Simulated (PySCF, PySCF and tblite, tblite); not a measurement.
# C5H9N: a scan of pyramidal angle, part 3 of 4

PySCF and tblite. Atoms count from 0. The steps go on from the part before.

## 14. Couplings, coordinate held at -45.4: B3LYP/pcJ-1+6-31G*

Job settings and geometry (Å):

```
{"job": {"kind": "j", "xc": "B3LYP", "basis": {"default": "6-31G*", "H": "pcJ-1", "N": "pcJ-1"}, "nuclei": ["H", "N"], "every": 2, "pop": false}, "charge": 0, "multiplicity": 1}
C     -2.474457    -0.024347     0.666000
C     -1.412018     0.365665    -0.013743
C     -0.098556    -0.338125     0.011747
C      1.089394     0.450078     0.594237
C      1.847446     0.046464    -0.668593
N      0.582576    -0.383245    -1.320122
H     -3.402378     0.520707     0.639099
H     -2.458466    -0.908180     1.284074
H     -1.435671     1.248672    -0.636543
H     -0.207343    -1.323766     0.479210
H      0.896010     1.517783     0.658483
H      1.483874     0.090963     1.540968
H      2.341205     0.851346    -1.216979
H      2.565101    -0.762038    -0.504812
H      0.682113    -1.364034    -1.567697
```

Standard output:

```text
coarse grid: 12072 points
cycle   1  E = -250.6232655962  dE =  6.859e-01  |g| = 4.498e-01  |ddm| = 3.205e+00
cycle   2  E = -250.6133676076  dE =  9.898e-03  |g| = 5.082e-01  |ddm| = 9.640e-01
cycle   3  E = -250.6767055864  dE = -6.334e-02  |g| = 7.467e-02  |ddm| = 5.227e-01
cycle   4  E = -250.6775766988  dE = -8.711e-04  |g| = 3.409e-02  |ddm| = 8.020e-02
cycle   5  E = -250.6778345404  dE = -2.578e-04  |g| = 8.355e-03  |ddm| = 3.346e-02
cycle   6  E = -250.6778476266  dE = -1.309e-05  |g| = 4.254e-03  |ddm| = 9.445e-03
cycle   7  E = -250.6778521060  dE = -4.479e-06  |g| = 4.565e-04  |ddm| = 3.742e-03
final grid: 115384 points
cycle   8  E = -250.6460356011  dE = -4.260e-05  |g| = 7.182e-03  |ddm| = 2.405e-02
cycle   9  E = -250.6460295567  dE =  6.044e-06  |g| = 8.681e-03  |ddm| = 1.489e-02
cycle  10  E = -250.6460489897  dE = -1.943e-05  |g| = 1.094e-03  |ddm| = 8.613e-03
cycle  11  E = -250.6460492552  dE = -2.656e-07  |g| = 3.883e-04  |ddm| = 1.173e-03
cycle  12  E = -250.6460492915  dE = -3.628e-08  |g| = 1.145e-04  |ddm| = 3.663e-04
cycle  13  E = -250.6460492946  dE = -3.091e-09  |g| = 2.573e-05  |ddm| = 1.134e-04
cycle  14  E = -250.6460492947  dE = -1.384e-10  |g| = 7.284e-06  |ddm| = 2.397e-05
converged SCF energy = -250.6460492947

Indirect spin-spin couplings (Hz)
  i      j    bonds     total        FC       PSO       DSO        SD
  5 N    6 H    4      0.491     0.442    -0.055     0.108    -0.006
  5 N    7 H    4      0.934     0.848    -0.014     0.085     0.016
  5 N    8 H    3     -1.847    -1.863     0.086    -0.062    -0.008
  5 N    9 H    2      0.748     0.894    -0.237     0.086     0.005
  5 N   10 H    3     -0.019    -0.044    -0.113     0.104     0.035
  5 N   11 H    3     -3.242    -3.390    -0.114     0.216     0.047
  5 N   12 H    2     -6.310    -6.151    -0.233     0.072     0.002
  5 N   13 H    2      0.177     0.371    -0.306     0.117    -0.005
  5 N   14 H    1    -56.764   -53.607    -2.690    -0.335    -0.132
  6 H    7 H    2      0.033     0.759     2.829    -3.555         -
  6 H    8 H    3     11.063    11.617     0.155    -0.709         -
  6 H    9 H    4     -1.212    -0.566     0.969    -1.614         -
  6 H   11 H    5     -0.325     0.034     0.666    -1.025         -
  6 H   13 H    6     -0.294     0.031     0.796    -1.122         -
  6 H   14 H    5     -0.377    -0.038     0.849    -1.188         -
  7 H    8 H    3     16.368    18.018     1.648    -3.297         -
  7 H    9 H    4     -0.295    -0.756    -1.244     1.706         -
  7 H   10 H    5     -0.237     0.047     0.506    -0.790         -
  7 H   12 H    6     -0.175     0.134     0.795    -1.104         -
  7 H   13 H    6     -0.178     0.015     0.518    -0.712         -
  7 H   14 H    5     -0.187    -0.023     0.359    -0.523         -
  8 H    9 H    3      7.844     8.832     1.787    -2.775         -
  8 H   11 H    4     -0.687    -0.228     1.063    -1.521         -
  8 H   14 H    4     -0.365    -0.225     1.556    -1.696         -
  9 H   10 H    3      7.798     8.599     1.666    -2.466         -
  9 H   11 H    3      9.521     9.370    -0.103     0.254         -
  9 H   12 H    4     -1.506    -0.789     1.673    -2.390         -
  9 H   13 H    4     -0.732    -0.620     0.137    -0.249         -
  9 H   14 H    3     10.704    10.416    -0.483     0.770         -
 10 H   11 H    2    -12.342   -11.884     1.954    -2.412         -
 10 H   12 H    3     10.380    10.337     0.007     0.036         -
 10 H   13 H    3      8.900     9.754     1.702    -2.556         -
 10 H   14 H    4     -1.913    -1.397     2.301    -2.817         -
 11 H   12 H    3      3.141     3.837     1.385    -2.081         -
 11 H   13 H    3     10.047    10.011     0.060    -0.024         -
 11 H   14 H    4      1.815     2.269     1.316    -1.770         -
 12 H   13 H    2     -9.170    -8.602     1.809    -2.378         -
 12 H   14 H    3      3.794     4.208     2.168    -2.581         -
 13 H   14 H    3     12.297    12.110    -0.281     0.468         -
```

Run time: 23 s. Hardware: 1 thread of Intel Xeon Platinum 8488C, shared host; peak memory 0.88 GiB.

This run: HOMO -6.46 eV, LUMO 0.44 eV; dipole 1.62 D.

## 15. Couplings, coordinate held at 0: B3LYP/pcJ-1+6-31G*

Job settings and geometry (Å):

```
{"job": {"kind": "j", "xc": "B3LYP", "basis": {"default": "6-31G*", "H": "pcJ-1", "N": "pcJ-1"}, "nuclei": ["H", "N"], "every": 2, "pop": false}, "charge": 0, "multiplicity": 1}
C     -2.489376     0.011159     0.574498
C     -1.345515     0.324028    -0.005408
C     -0.068606    -0.437698     0.170221
C      1.137754     0.411857     0.643061
C      1.827700     0.074738    -0.688799
N      0.665335    -0.684344    -1.041694
H     -3.386718     0.587088     0.422800
H     -2.574584    -0.838130     1.233313
H     -1.274906     1.176753    -0.668172
H     -0.252000    -1.336207     0.781397
H      0.908403     1.465330     0.779694
H      1.638101     0.029548     1.527947
H      2.033866     0.939001    -1.336540
H      2.751825    -0.513128    -0.593014
H      0.435805    -1.211547    -1.857791
```

Standard output:

```text
coarse grid: 12072 points
cycle   1  E = -250.6168314850  dE =  7.686e-01  |g| = 4.590e-01  |ddm| = 3.255e+00
cycle   2  E = -250.5997314030  dE =  1.710e-02  |g| = 5.488e-01  |ddm| = 9.555e-01
cycle   3  E = -250.6716162839  dE = -7.188e-02  |g| = 6.902e-02  |ddm| = 5.354e-01
cycle   4  E = -250.6724132232  dE = -7.969e-04  |g| = 3.230e-02  |ddm| = 8.598e-02
cycle   5  E = -250.6726466041  dE = -2.334e-04  |g| = 8.689e-03  |ddm| = 3.177e-02
cycle   6  E = -250.6726633687  dE = -1.676e-05  |g| = 3.406e-03  |ddm| = 9.215e-03
cycle   7  E = -250.6726661986  dE = -2.830e-06  |g| = 3.792e-04  |ddm| = 3.116e-03
final grid: 115384 points
cycle   8  E = -250.6406202459  dE = -4.106e-05  |g| = 6.671e-03  |ddm| = 2.510e-02
cycle   9  E = -250.6406157344  dE =  4.512e-06  |g| = 7.927e-03  |ddm| = 1.414e-02
cycle  10  E = -250.6406318923  dE = -1.616e-05  |g| = 9.370e-04  |ddm| = 8.036e-03
cycle  11  E = -250.6406320733  dE = -1.810e-07  |g| = 3.832e-04  |ddm| = 1.112e-03
cycle  12  E = -250.6406321092  dE = -3.590e-08  |g| = 1.029e-04  |ddm| = 3.667e-04
cycle  13  E = -250.6406321118  dE = -2.548e-09  |g| = 2.284e-05  |ddm| = 1.021e-04
cycle  14  E = -250.6406321119  dE = -1.164e-10  |g| = 6.476e-06  |ddm| = 2.566e-05
converged SCF energy = -250.6406321119

Indirect spin-spin couplings (Hz)
  i      j    bonds     total        FC       PSO       DSO        SD
  5 N    6 H    4      0.860     0.852    -0.070     0.112    -0.034
  5 N    7 H    4      1.138     1.042    -0.010     0.075     0.031
  5 N    8 H    3     -1.353    -1.382     0.086    -0.032    -0.025
  5 N    9 H    2     -0.701    -0.613    -0.166     0.064     0.014
  5 N   10 H    3     -2.290    -2.335    -0.151     0.161     0.035
  5 N   11 H    3     -2.592    -2.625    -0.163     0.166     0.030
  5 N   12 H    2     -0.472    -0.362    -0.210     0.092     0.007
  5 N   13 H    2     -0.630    -0.519    -0.213     0.094     0.009
  5 N   14 H    1   -102.838   -99.541    -2.386    -0.430    -0.480
  6 H    7 H    2     -0.040     0.685     2.830    -3.554         -
  6 H    8 H    3     10.891    11.442     0.122    -0.673         -
  6 H    9 H    4     -1.243    -0.606     0.982    -1.619         -
  6 H   11 H    5     -0.424    -0.046     0.734    -1.112         -
  6 H   12 H    6     -0.257    -0.010     0.550    -0.797         -
  6 H   14 H    5     -0.401    -0.110     0.668    -0.959         -
  7 H    8 H    3     16.129    17.784     1.631    -3.286         -
  7 H    9 H    4     -0.197    -0.671    -1.238     1.712         -
  7 H   10 H    5     -0.252     0.020     0.477    -0.748         -
  7 H   11 H    5     -0.235    -0.097     0.245    -0.383         -
  7 H   12 H    6     -0.316     0.000     0.769    -1.086         -
  7 H   13 H    6     -0.179     0.070     0.668    -0.917         -
  7 H   14 H    5     -0.259    -0.046     0.541    -0.754         -
  8 H    9 H    3      8.080     9.045     1.817    -2.782         -
  8 H   10 H    4      0.185    -0.228    -0.769     1.182         -
  8 H   11 H    4     -0.636    -0.167     1.129    -1.598         -
  8 H   13 H    5     -0.335     0.033     1.069    -1.437         -
  9 H   10 H    3      3.766     4.463     1.483    -2.180         -
  9 H   11 H    3      8.801     8.655    -0.157     0.302         -
  9 H   12 H    4      0.969     1.664     1.728    -2.423         -
  9 H   13 H    4     -1.073    -0.755     0.741    -1.060         -
  9 H   14 H    3     -1.479    -1.338     1.560    -1.702         -
 10 H   11 H    2    -12.203   -11.740     1.947    -2.410         -
 10 H   12 H    3      9.616     9.545    -0.058     0.130         -
 10 H   13 H    3      4.644     5.396     1.527    -2.279         -
 10 H   14 H    4      1.988     2.351     2.306    -2.670         -
 11 H   12 H    3      4.523     5.281     1.526    -2.284         -
 11 H   13 H    3      9.607     9.562    -0.006     0.052         -
 11 H   14 H    4      1.906     2.272     2.304    -2.670         -
 12 H   13 H    2     -4.447    -3.927     1.752    -2.273         -
 12 H   14 H    3     -1.705    -1.511     1.649    -1.842         -
 13 H   14 H    3     -1.740    -1.541     1.671    -1.870         -
```

Run time: 23 s. Hardware: 1 thread of Intel Xeon Platinum 8488C, shared host; peak memory 0.8 GiB.

This run: HOMO -5.43 eV, LUMO 0.48 eV; dipole 0.26 D.

## 16. Couplings, coordinate held at 46.1: B3LYP/pcJ-1+6-31G*

Job settings and geometry (Å):

```
{"job": {"kind": "j", "xc": "B3LYP", "basis": {"default": "6-31G*", "H": "pcJ-1", "N": "pcJ-1"}, "nuclei": ["H", "N"], "every": 2, "pop": false}, "charge": 0, "multiplicity": 1}
C     -2.485328    -0.106948     0.540308
C     -1.334042     0.290767     0.029904
C     -0.037717    -0.414580     0.217149
C      1.165903     0.467809     0.594474
C      1.848472    -0.076391    -0.659823
N      0.636646    -0.847585    -1.050497
H     -3.402099     0.432066     0.372203
H     -2.556278    -0.991006     1.151543
H     -1.288733     1.182086    -0.586084
H     -0.163772    -1.281787     0.872067
H      0.950737     1.534570     0.562049
H      1.646649     0.226806     1.538840
H      2.178987     0.665057    -1.388996
H      2.675506    -0.758802    -0.452923
H      0.184747    -0.316025    -1.792605
```

Standard output:

```text
coarse grid: 12072 points
cycle   1  E = -250.6231610427  dE =  6.841e-01  |g| = 4.459e-01  |ddm| = 3.207e+00
cycle   2  E = -250.6161009383  dE =  7.060e-03  |g| = 4.936e-01  |ddm| = 9.813e-01
cycle   3  E = -250.6755647120  dE = -5.946e-02  |g| = 7.399e-02  |ddm| = 5.139e-01
cycle   4  E = -250.6764314801  dE = -8.668e-04  |g| = 3.114e-02  |ddm| = 7.467e-02
cycle   5  E = -250.6766427847  dE = -2.113e-04  |g| = 5.727e-03  |ddm| = 2.989e-02
cycle   6  E = -250.6766490681  dE = -6.283e-06  |g| = 1.631e-03  |ddm| = 6.000e-03
final grid: 115384 points
cycle   7  E = -250.6443645454  dE = -4.150e-05  |g| = 7.677e-03  |ddm| = 2.357e-02
cycle   8  E = -250.6443583324  dE =  6.213e-06  |g| = 9.176e-03  |ddm| = 1.546e-02
cycle   9  E = -250.6443798702  dE = -2.154e-05  |g| = 6.988e-04  |ddm| = 8.594e-03
cycle  10  E = -250.6443799625  dE = -9.231e-08  |g| = 2.986e-04  |ddm| = 8.096e-04
cycle  11  E = -250.6443799811  dE = -1.863e-08  |g| = 1.034e-04  |ddm| = 2.743e-04
cycle  12  E = -250.6443799836  dE = -2.533e-09  |g| = 2.747e-05  |ddm| = 1.049e-04
cycle  13  E = -250.6443799838  dE = -1.804e-10  |g| = 6.588e-06  |ddm| = 2.567e-05
converged SCF energy = -250.6443799838

Indirect spin-spin couplings (Hz)
  i      j    bonds     total        FC       PSO       DSO        SD
  5 N    6 H    4      0.254     0.270    -0.094     0.112    -0.034
  5 N    7 H    4      0.412     0.330    -0.019     0.058     0.043
  5 N    8 H    3     -0.718    -0.739    -0.024     0.019     0.026
  5 N    9 H    2     -7.311    -7.130    -0.226     0.027     0.017
  5 N   10 H    3      0.229     0.051    -0.049     0.165     0.063
  5 N   11 H    3     -0.615    -0.738    -0.100     0.183     0.039
  5 N   12 H    2     -0.126     0.120    -0.333     0.115    -0.028
  5 N   13 H    2     -6.557    -6.361    -0.270     0.060     0.013
  5 N   14 H    1    -56.706   -53.484    -2.694    -0.356    -0.173
  6 H    7 H    2     -0.166     0.584     2.829    -3.580         -
  6 H    8 H    3     10.810    11.348     0.097    -0.635         -
  6 H    9 H    4     -0.823    -0.168     0.974    -1.629         -
  6 H   11 H    5     -0.401    -0.028     0.715    -1.088         -
  6 H   13 H    6     -0.309     0.019     0.816    -1.144         -
  7 H    8 H    3     15.739    17.383     1.642    -3.286         -
  7 H   10 H    5     -0.293     0.031     0.598    -0.922         -
  7 H   11 H    5     -0.208    -0.044     0.294    -0.458         -
  7 H   12 H    6     -0.204     0.108     0.795    -1.106         -
  7 H   13 H    6     -0.219     0.000     0.611    -0.830         -
  7 H   14 H    5     -0.175     0.124     0.594    -0.894         -
  8 H    9 H    3      8.712     9.725     1.799    -2.812         -
  8 H   10 H    4      0.174    -0.332    -0.986     1.492         -
  8 H   11 H    4     -0.613    -0.172     1.017    -1.458         -
  9 H   10 H    3      6.862     7.628     1.586    -2.353         -
  9 H   11 H    3      8.622     8.482    -0.112     0.252         -
  9 H   12 H    4     -1.401    -0.677     1.702    -2.426         -
  9 H   13 H    4     -0.900    -0.690     0.459    -0.669         -
  9 H   14 H    3      8.510     8.902     2.546    -2.938         -
 10 H   11 H    2    -12.776   -12.338     1.937    -2.375         -
 10 H   12 H    3     11.629    11.570     0.011     0.049         -
 10 H   13 H    3      8.469     9.287     1.625    -2.443         -
 10 H   14 H    4     -0.470    -0.204     0.415    -0.681         -
 11 H   12 H    3      4.338     5.074     1.464    -2.200         -
 11 H   13 H    3      9.886     9.835     0.021     0.031         -
 11 H   14 H    4     -1.732    -1.074     2.025    -2.684         -
 12 H   13 H    2    -10.996   -10.423     1.806    -2.380         -
 12 H   14 H    3     12.076    11.865    -0.261     0.471         -
 13 H   14 H    3      9.457     9.916     2.599    -3.057         -
```

Run time: 21 s. Hardware: 1 thread of Intel Xeon Platinum 8488C, shared host; peak memory 0.81 GiB.

In short: HOMO -6.16 eV, LUMO 0.15 eV; dipole 1.70 D.

## 17. Couplings, coordinate held at -27.5: B3LYP/pcJ-1+6-31G*

Job settings and geometry (Å):

```
{"job": {"kind": "j", "xc": "B3LYP", "basis": {"default": "6-31G*", "H": "pcJ-1", "N": "pcJ-1"}, "nuclei": ["H", "N"], "every": 2, "pop": false}, "charge": 0, "multiplicity": 1}
C     -2.483859    -0.022150     0.649701
C     -1.400575     0.335082    -0.014688
C     -0.090006    -0.373327     0.064886
C      1.102068     0.454397     0.605751
C      1.867998     0.030912    -0.655871
N      0.619182    -0.455322    -1.201270
H     -3.406014     0.529176     0.579657
H     -2.492635    -0.882345     1.299999
H     -1.402531     1.198187    -0.665630
H     -0.208267    -1.331738     0.595695
H      0.888772     1.518813     0.645806
H      1.514016     0.125562     1.555386
H      2.317353     0.831481    -1.250275
H      2.630526    -0.736156    -0.458521
H      0.544182    -1.234018    -1.836208
```

Standard output:

```text
coarse grid: 12072 points
cycle   1  E = -250.6235178309  dE =  7.407e-01  |g| = 4.563e-01  |ddm| = 3.233e+00
cycle   2  E = -250.6083756525  dE =  1.514e-02  |g| = 5.371e-01  |ddm| = 9.622e-01
cycle   3  E = -250.6779094610  dE = -6.953e-02  |g| = 7.278e-02  |ddm| = 5.375e-01
cycle   4  E = -250.6787769276  dE = -8.675e-04  |g| = 3.342e-02  |ddm| = 8.472e-02
cycle   5  E = -250.6790261106  dE = -2.492e-04  |g| = 9.458e-03  |ddm| = 3.329e-02
cycle   6  E = -250.6790454559  dE = -1.935e-05  |g| = 3.863e-03  |ddm| = 1.030e-02
cycle   7  E = -250.6790490885  dE = -3.633e-06  |g| = 3.758e-04  |ddm| = 3.468e-03
final grid: 115384 points
cycle   8  E = -250.6466815321  dE = -4.107e-05  |g| = 6.722e-03  |ddm| = 2.157e-02
cycle   9  E = -250.6466770471  dE =  4.485e-06  |g| = 7.928e-03  |ddm| = 1.402e-02
cycle  10  E = -250.6466933714  dE = -1.632e-05  |g| = 9.365e-04  |ddm| = 8.072e-03
cycle  11  E = -250.6466935540  dE = -1.825e-07  |g| = 3.960e-04  |ddm| = 1.119e-03
cycle  12  E = -250.6466935929  dE = -3.897e-08  |g| = 1.027e-04  |ddm| = 3.766e-04
cycle  13  E = -250.6466935955  dE = -2.536e-09  |g| = 2.092e-05  |ddm| = 1.028e-04
cycle  14  E = -250.6466935956  dE = -1.094e-10  |g| = 4.331e-06  |ddm| = 2.329e-05
converged SCF energy = -250.6466935956

Indirect spin-spin couplings (Hz)
  i      j    bonds     total        FC       PSO       DSO        SD
  5 N    6 H    4      0.742     0.705    -0.064     0.110    -0.009
  5 N    7 H    4      1.185     1.098    -0.015     0.084     0.018
  5 N    8 H    3     -1.862    -1.884     0.101    -0.059    -0.020
  5 N    9 H    2      1.207     1.345    -0.204     0.082    -0.016
  5 N   10 H    3     -0.325    -0.330    -0.133     0.107     0.031
  5 N   11 H    3     -5.158    -5.241    -0.155     0.207     0.032
  5 N   12 H    2     -4.557    -4.497    -0.158     0.078     0.020
  5 N   13 H    2      0.594     0.764    -0.263     0.111    -0.019
  5 N   14 H    1    -81.983   -78.814    -2.452    -0.394    -0.323
  6 H    7 H    2     -0.075     0.648     2.829    -3.552         -
  6 H    8 H    3     11.067    11.617     0.146    -0.696         -
  6 H    9 H    4     -1.279    -0.638     0.974    -1.616         -
  6 H   11 H    5     -0.355     0.006     0.676    -1.037         -
  6 H   13 H    6     -0.279     0.044     0.795    -1.118         -
  6 H   14 H    5     -0.418    -0.109     0.780    -1.089         -
  7 H    8 H    3     16.417    18.069     1.642    -3.295         -
  7 H    9 H    4     -0.281    -0.739    -1.222     1.680         -
  7 H   10 H    5     -0.238     0.043     0.502    -0.783         -
  7 H   12 H    6     -0.186     0.122     0.794    -1.102         -
  7 H   13 H    6     -0.187     0.016     0.543    -0.745         -
  7 H   14 H    5     -0.303    -0.103     0.515    -0.715         -
  8 H    9 H    3      7.496     8.463     1.809    -2.775         -
  8 H   11 H    4     -0.642    -0.189     1.072    -1.525         -
  8 H   14 H    4     -0.155    -0.090     1.124    -1.189         -
  9 H   10 H    3      6.046     6.812     1.631    -2.397         -
  9 H   11 H    3      8.890     8.741    -0.125     0.273         -
  9 H   12 H    4     -0.685     0.009     1.697    -2.391         -
  9 H   13 H    4     -0.819    -0.672     0.247    -0.394         -
  9 H   14 H    3      4.942     4.953     0.749    -0.759         -
 10 H   11 H    2    -11.949   -11.480     1.952    -2.421         -
 10 H   12 H    3      9.337     9.299     0.003     0.035         -
 10 H   13 H    3      7.092     7.915     1.673    -2.496         -
 10 H   14 H    4     -0.952    -0.577     2.443    -2.819         -
 11 H   12 H    3      2.781     3.482     1.403    -2.103         -
 11 H   13 H    3      9.423     9.376     0.018     0.029         -
 11 H   14 H    4      4.390     4.802     1.981    -2.393         -
 12 H   13 H    2     -5.935    -5.381     1.795    -2.348         -
 12 H   14 H    3     -0.160     0.120     1.984    -2.263         -
 13 H   14 H    3      5.463     5.542     0.886    -0.964         -
```

Run time: 23 s. Hardware: 1 thread of Intel Xeon Platinum 8488C, shared host; peak memory 0.82 GiB.

This run: HOMO -5.80 eV, LUMO 0.46 eV; dipole 0.92 D.

[end of part 3 of 4]
